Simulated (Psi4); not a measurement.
**CH5FSi (SMILES C[SiH2]F) at DSD-PBEP86/6-311+G(d,p) (density fitting for correlation)**

Aim: the vertical singlet–triplet gap of CH5FSi at DSD-PBEP86/6-311+G** (density fitting for correlation), from 2 runs. 

Program for the calculation: Psi4 1.11.

## Step 1: Starting point

CH5FSi: 8 atoms, total charge 0, spin state singlet. As SMILES, `C[SiH2]F`. Geometry: relaxed at PBE0-D4/def2-TZVP.

Bond lengths: C1–Si2 1.853 Å, Si2–F3 1.604 Å, C1–H4 1.092 Å, C1–H5 1.094 Å, C1–H6 1.092 Å, Si2–H7 1.485 Å, Si2–H8 1.485 Å. Some angles: C1–Si2–F3 109.4°, C1–Si2–H7 111.5°, C1–Si2–H8 111.5°, F3–Si2–H7 107.3°, F3–Si2–H8 107.3°, Si2–C1–H4 111.0°, Si2–C1–H5 110.1°, Si2–C1–H6 111.1°, H7–Si2–H8 109.7°, H4–C1–H5 108.1°.

## Step 2: The energy at DSD-PBEP86/6-311+G(d,p) (density fitting for correlation)

Input file calc.inp:

```
memory 1.6 GB

molecule {
  0 1
  C     -0.521400     0.700300    -0.437000
  Si     0.448400    -0.642000     0.395200
  F      1.946500    -0.649600    -0.178800
  H     -0.562400     0.542500    -1.517100
  H     -1.546700     0.713200    -0.056500
  H     -0.077200     1.680300    -0.248400
  H      0.538700    -0.420800     1.860700
  H     -0.133700    -1.981200     0.126000
  symmetry c1
}

set {
  basis                6-311+G**
  puream               true
  e_convergence        1e-09
  d_convergence        1e-08
  scf_type             pk
  dft_radial_points    99
  dft_spherical_points 590
  num_frozen_docc      7
}

energy('dsd-pbep86')
print_variables()
```

On the command line:

```sh
$ psi4 calc.inp calc.out -n 1
```

calc.out:

```text
Psi4 1.11 release

   => Loading Basis Set <=

    Name: 6-311+G**
    Role: ORBITAL
    Keyword: BASIS

         ---------------------------------------------------------
                                   SCF
                              RKS Reference
                        1 Threads,   1525 MiB Core
         ---------------------------------------------------------

  ==> Geometry <==

    Molecular point group: c1
    Full point group: C1

    Geometry (in Angstrom), charge = 0, multiplicity = 1:

       Center              X                  Y                   Z               Mass
    ------------   -----------------  -----------------  -----------------  -----------------
         C           -1.169272530917     1.033986680762    -0.477327698947    12.000000000000
         SI          -0.199472530917    -0.308313319238     0.354872301053    27.976926534650
         F            1.298627469083    -0.315913319238    -0.219127698947    18.998403162730
         H           -1.210272530917     0.876186680762    -1.557427698947     1.007825032230
         H           -2.194572530917     1.046886680762    -0.096827698947     1.007825032230
         H           -0.725072530917     2.013986680762    -0.288727698947     1.007825032230
         H           -0.109172530917    -0.087113319238     1.820372301053     1.007825032230
         H           -0.781572530917    -1.647513319238     0.085672301053     1.007825032230

  Running in c1 symmetry.

  Rotational constants: A =      0.66577  B =      0.22349  C =      0.18395 [cm^-1]
  Rotational constants: A =  19959.29733  B =   6700.11118  C =   5514.68151 [MHz]
  Nuclear repulsion =  115.959115419017664

  Charge       = 0
  Multiplicity = 1
  Electrons    = 34
  Nalpha       = 17
  Nbeta        = 17

  ==> Algorithm <==

  SCF Algorithm Type is PK.
  DIIS enabled.
  MOM disabled.
  Fractional occupation disabled.
  Guess Type is SAD.
  Energy threshold   = 1.00e-09
  Density threshold  = 1.00e-08
  Integral threshold = 1.00e-12

  ==> Primary Basis <==

  Basis Set: 6-311+G**
    Blend: 6-311+G**
    Number of shells: 54
    Number of basis functions: 104
    Number of Cartesian functions: 107
    Spherical Harmonics?: true
    Max angular momentum: 2

  ==> DFT Potential <==

   => LibXC <=

    Version 7.1.2

   => Composite Functional: DSD-PBEP86 <=

    DSD-PBEP86 SCS Double Hybrid XC Functional (not dispersion corrected)

    Deriv               =              1
    GGA                 =           TRUE
    Meta                =          FALSE

    Exchange Hybrid     =           TRUE
    MP2 Hybrid          =           TRUE

   => Exchange Functionals <=

    0.2800     XC_GGA_X_PBE

   => Exact (HF) Exchange <=

    0.7200               HF

   => Correlation Functionals <=

    0.4400     XC_GGA_C_P86

   => MP2 Correlation <=

    MP2 SCS Hybrid      =           TRUE
    MP2 OS Alpha        =       0.510000
    MP2 SS Alpha        =       0.360000

   => LibXC Density Thresholds  <==

    XC_GGA_C_P86:  1.00E-15
    XC_GGA_X_PBE:  1.00E-15

   => Molecular Quadrature <=

    Radial Scheme          =       TREUTLER
    Pruning Scheme         =           NONE
    Nuclear Scheme         =       TREUTLER

    Blocking Scheme        =         OCTREE
    BS radius alpha        =              1
    Pruning alpha          =              1
    Radial Points          =             99
    Spherical Points       =            590
    Total Points           =         447831
    Total Blocks           =           3233
    Max Points             =            256
    Max Functions          =            104
    Weights Tolerance      =       1.00E-15

  ==> Integral Setup <==

  Using in-core PK algorithm.
   Calculation information:
      Number of atoms:                   8
      Number of AO shells:              54
      Number of primitives:             93
      Number of atomic orbitals:       107
      Number of basis functions:       104

      Integral cutoff                 1.00e-12
      Number of threads:                 1

  Performing in-core PK
  Using 29817060 doubles for integral storage.
  We computed 1020104 shell quartets total.
  Whereas there are 1103355 unique shell quartets.

  ==> DiskJK: Disk-Based J/K Matrices <==

    J tasked:                  Yes
    K tasked:                  Yes
    wK tasked:                  No
    Memory [MiB]:              892
    Schwarz Cutoff:          1E-12

  Cached 20.0% of DFT collocation blocks in 0.207 [GiB].

  Minimum eigenvalue in the overlap matrix is 9.4090607949E-04.
  Reciprocal condition number of the overlap matrix is 1.1974666016E-04.
    Using symmetric orthogonalization.

  ==> Pre-Iterations <==

  SCF Guess: Superposition of Atomic Densities via on-the-fly atomic UHF (no occupation information).

   -------------------------
    Irrep   Nso     Nmo
   -------------------------
     A        104     104
   -------------------------
    Total     104     104
   -------------------------

  ==> Iterations <==

                        Total Energy        Delta E     RMS |[F,P]|

   @RKS iter SAD:  -429.06532133189484   -4.29065e+02   0.00000e+00
   @RKS iter   1:  -429.64152752123300   -5.76206e-01   5.43705e-03 DIIS/ADIIS
   @RKS iter   2:  -429.71816251230541   -7.66350e-02   3.79406e-03 DIIS/ADIIS
   @RKS iter   3:  -429.77759430886215   -5.94318e-02   4.47831e-04 DIIS/ADIIS
   @RKS iter   4:  -429.77829024159007   -6.95933e-04   1.62207e-04 DIIS/ADIIS
   @RKS iter   5:  -429.77842997461556   -1.39733e-04   3.58258e-05 DIIS
   @RKS iter   6:  -429.77843668279405   -6.70818e-06   4.75146e-06 DIIS
   @RKS iter   7:  -429.77843693133258   -2.48539e-07   7.66623e-07 DIIS
   @RKS iter   8:  -429.77843693610748   -4.77490e-09   1.38396e-07 DIIS
   @RKS iter   9:  -429.77843693466758    1.43990e-09   2.67231e-08 DIIS
   @RKS iter  10:  -429.77843693467457   -6.99174e-12   5.01911e-09 DIIS
  Energy and wave function converged.

  ==> Post-Iterations <==

   Electrons on quadrature grid:
      Ntotal   =   34.0000000772 ; deviation = 7.718e-08

    Orbital Energies [Eh]
    ---------------------

    Doubly Occupied:

       1A    -67.875696     2A    -25.713842     3A    -10.849301
       4A     -5.863881     5A     -4.057087     6A     -4.054368
       7A     -4.054060     8A     -1.447044     9A     -0.883586
      10A     -0.687098    11A     -0.590218    12A     -0.589976
      13A     -0.563615    14A     -0.524270    15A     -0.514696
      16A     -0.430204    17A     -0.423865

    Virtual:

      18A      0.038581    19A      0.053725    20A      0.058850
      21A      0.066399    22A      0.096285    23A      0.101861
      24A      0.108516    25A      0.134887    26A      0.158487
      27A      0.165047    28A      0.166961    29A      0.211817
      30A      0.216476    31A      0.220745    32A      0.315913
      33A      0.328516    34A      0.340811    35A      0.362565
      36A      0.365397    37A      0.376918    38A      0.406096
      39A      0.460946    40A      0.464107    41A      0.480142
      42A      0.537841    43A      0.543383    44A      0.579185
      45A      0.651257    46A      0.731844    47A      0.749713
      48A      0.760933    49A      0.785596    50A      0.837812
      51A      0.972764    52A      0.978127    53A      1.020399
      54A      1.094410    55A      1.227726    56A      1.241172
      57A      1.349567    58A      1.373564    59A      1.429326
      60A      1.452972    61A      1.550255    62A      1.568491
      63A      1.590161    64A      1.607554    65A      1.667901
      66A      1.713732    67A      1.734040    68A      1.752564
      69A      1.790198    70A      1.856876    71A      1.922578
      72A      1.925727    73A      2.126722    74A      2.203610
      75A      2.236998    76A      2.275763    77A      2.370985
      78A      2.393921    79A      2.650032    80A      2.711430
      81A      2.711799    82A      2.719008    83A      2.746790
      84A      2.863886    85A      2.867047    86A      3.014237
      87A      3.461155    88A      3.985717    89A      3.997234
      90A      4.071170    91A      4.073894    92A      4.133531
      93A      4.138290    94A      4.461074    95A      6.020943
      96A      6.745515    97A      6.749448    98A      6.790807
      99A     11.979161   100A     12.019541   101A     12.035527
     102A     24.689069   103A     68.098811   104A    142.964377

    Final Occupation by Irrep:
              A
    DOCC [    17 ]
    NA   [    17 ]
    NB   [    17 ]

  @RKS Final Energy:  -429.77843693467457

   => Energetics <=

    Nuclear Repulsion Energy =            115.9591154190176638
    One-Electron Energy =                -825.3907047717430032
    Two-Electron Energy =                 290.6658648035960937
    DFT Exchange-Correlation Energy =     -11.0127123855452940
    Empirical Dispersion Energy =           0.0000000000000000
    VV10 Nonlocal Energy =                  0.0000000000000000
    Total Energy =                       -429.7784369346745734

Computation Completed

Properties will be evaluated at   0.000000,   0.000000,   0.000000 [a0]

Properties computed using the SCF density matrix

 Multipole Moments:

 ------------------------------------------------------------------------------------
     Multipole            Electronic (a.u.)      Nuclear  (a.u.)        Total (a.u.)
 ------------------------------------------------------------------------------------

 L = 1.  Multiply by 2.5417464519 to convert [e a0] to [Debye]
 Dipole X            :          5.1707947           -5.9361325           -0.7653379
 Dipole Y            :         -2.1264840            2.3560107            0.2295266
 Dipole Z            :         -0.0894156            0.1798230            0.0904074
 Magnitude           :                                                    0.8041132

 ------------------------------------------------------------------------------------

	total time  =         27 seconds =       0.45 minutes

   => Loading Basis Set <=

    Name: (6-311+G** AUX)
    Role: RIFIT
    Keyword: DF_BASIS_MP2

	 --------------------------------------------------------
	                          DF-MP2
	      2nd-Order Density-Fitted Moller-Plesset Theory
	              RMP2 Wavefunction,   1 Threads

	 --------------------------------------------------------

   => Auxiliary Basis Set <=

  Basis Set: (6-311+G** AUX)
    Blend: HEAVY-AUG-CC-PVTZ-RI
    Number of shells: 143
    Number of basis functions: 509
    Number of Cartesian functions: 638
    Spherical Harmonics?: true
    Max angular momentum: 4

	 --------------------------------------------------------
	                 NBF =   104, NAUX =   509
	 --------------------------------------------------------
	   CLASS    FOCC     OCC    AOCC    AVIR     VIR    FVIR
	   PAIRS       7      17      10      87      87       0
	 --------------------------------------------------------

	-----------------------------------------------------------
	 ==================> DF-MP2 Energies <====================
	-----------------------------------------------------------
	 Reference Energy          =    -429.7784369346745734 [Eh]
	 Singles Energy            =      -0.0000000000000000 [Eh]
	 Same-Spin Energy          =      -0.1205587387472917 [Eh]
	 Opposite-Spin Energy      =      -0.4002445395823490 [Eh]
	 Correlation Energy        =      -0.5208032783296407 [Eh]
	 Total Energy              =    -430.2992402130042251 [Eh]
	-----------------------------------------------------------
	 ================> DF-SCS-MP2 Energies <==================
	-----------------------------------------------------------
	 SCS Same-Spin Scale       =       0.3600000000000000 [-]
	 SCS Opposite-Spin Scale   =       0.5100000000000000 [-]
	 SCS Same-Spin Energy      =      -0.0434011459490250 [Eh]
	 SCS Opposite-Spin Energy  =      -0.2041247151869980 [Eh]
	 SCS Correlation Energy    =      -0.5204796937479160 [Eh]
	 SCS Total Energy          =    -430.2989166284224893 [Eh]
	-----------------------------------------------------------

    DSD-PBEP86 Energy Summary
    -------------------------
    DFT Reference Energy                  =  -429.7784369346745734
    Scaled MP2 Correlation                =    -0.2475258611360230
    @Final double-hybrid DFT total energy =  -430.0259627958105852

	total time  =          0 seconds =       0.00 minutes

  Variable Map:
  ----------------------------------------------------------------------------
  "CURRENT ENERGY"                             =>    -430.025962795811
  "CURRENT REFERENCE ENERGY"                   =>    -429.778436934675
  "DD SOLVATION ENERGY"                        =>       0.000000000000
  "DFT FUNCTIONAL TOTAL ENERGY"                =>    -429.778436934675
  "DFT TOTAL ENERGY"                           =>    -430.025962795811
  "DFT VV10 ENERGY"                            =>       0.000000000000
  "DFT XC ENERGY"                              =>     -11.012712385545
  "DOUBLE-HYBRID CORRECTION ENERGY"            =>      -0.247525861136
  "DSD-PBEP86 DOUBLE-HYBRID CORRECTION ENERGY" =>      -0.247525861136
  "DSD-PBEP86 TOTAL ENERGY"                    =>    -430.025962795811
  "GRID ELECTRONS ALPHA"                       =>      17.000000038590
  "GRID ELECTRONS BETA"                        =>      17.000000038590
  "GRID ELECTRONS TOTAL"                       =>      34.000000077180
  "NUCLEAR REPULSION ENERGY"                   =>     115.959115419018
  "ONE-ELECTRON ENERGY"                        =>    -825.390704771743
  "PCM POLARIZATION ENERGY"                    =>       0.000000000000
  "PE ENERGY"                                  =>       0.000000000000
  "SCF ITERATION ENERGY"                       =>    -429.778436934675
  "SCF ITERATIONS"                             =>      10.000000000000
  "SCF TOTAL ENERGY"                           =>    -429.778436934675
  "TWO-ELECTRON ENERGY"                        =>     290.665864803596
  "XC GRID RADIAL POINTS"                      =>      99.000000000000
  "XC GRID SPHERICAL POINTS"                   =>     590.000000000000
  "XC GRID TOTAL POINTS"                       =>  447831.000000000000

  Array Variable Map:
  ----------------------------------------------------------------------------
  "CURRENT DIPOLE"                             =>      -0.765337867409 ... 0.090407430093 1 by 3
  "SCF DIPOLE"                                 =>      -0.765337867409 ... 0.090407430093 1 by 3
  "SCF TOTAL ENERGIES"                         =>    -429.065321331895 ... -429.778436934675 1 by 11

    Psi4 run time: 0:00:26.95
```

Run time: 29 s. Hardware: 1 thread of Intel Xeon Platinum 8259CL at 2.50GHz (Skylake/Cascade Lake), shared host; peak memory 0.68 GiB.

[end of part 1 of 2]
